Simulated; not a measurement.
# Relaxing Sr₂Os

Computed with an electronic-structure code, DFT PBE, scalar-relativistic, plane waves, PAW. Cutoff 420 eV, Γ-centred k mesh, Gaussian smearing, no spin polarisation in the final step.

The start puts Sr₂Os on the anti-rutile structure type (P4_2/mnm, No. 136), with Os in place of Ti, Sr in place of O, at a guessed volume.

```xyz
6
Lattice="6.3748 0.0000 0.0000 0.0000 6.3748 0.0000 0.0000 0.0000 4.1060" Properties=species:S:1:pos:R:3 pbc="T T T"
Sr    1.9507    1.9507    0.0000
Sr    1.2367    5.1381    2.0530
Sr    4.4241    4.4241    0.0000
Sr    5.1381    1.2367    2.0530
Os    0.0000    0.0000    0.0000
Os    3.1874    3.1874    2.0530
```

Cell and atoms relax at zero pressure; the relaxation can't lower the symmetry of the start. After a coarse first stage the cell is made exact in the group found at 0.06 Å.

Energies over the elements count from the elements' standard structures at the same level, with no empirical corrections.

**Question.** Which crystal results?

**Answer.** It keeps P4_2/mnm (No. 136). The result has the rutile structure. Conventional cell: a = 6.869 Å, c = 4.661 Å. Around Sr lie 3 Os at 2.97–3.00 Å; Os has 6 Sr at 2.97–3.00 Å.

```xyz
6
Lattice="6.8694 0.0000 0.0000 0.0000 6.8694 0.0000 0.0000 0.0000 4.6606" Properties=species:S:1:pos:R:3 pbc="T T T"
Sr    2.1014    2.1014    0.0000
Sr    1.3333    5.5361    2.3303
Sr    4.7680    4.7680    0.0000
Sr    5.5361    1.3333    2.3303
Os    0.0000    0.0000    0.0000
Os    3.4347    3.4347    2.3303
```

**Question.** What are its volume, energy, density and gap?

**Answer.** The volume per atom is 36.65 Å³ and the density is 5.52 g/cm³. The energy over the elements is 0.89 eV/atom. The gap on the 6×6×8 mesh is 0 eV (a metal).

The final run used a 6×6×8 mesh on its 6-atom cell and 0.10 eV smearing. The k mesh leaves about 4 meV/atom of noise in metals. Spin–orbit coupling is left out. A structure relaxed within its symmetry needn't be a true minimum.

Cost: 3 runs of about 4.8 core-minutes in all, on Arm Neoverse N1 (shared hosts).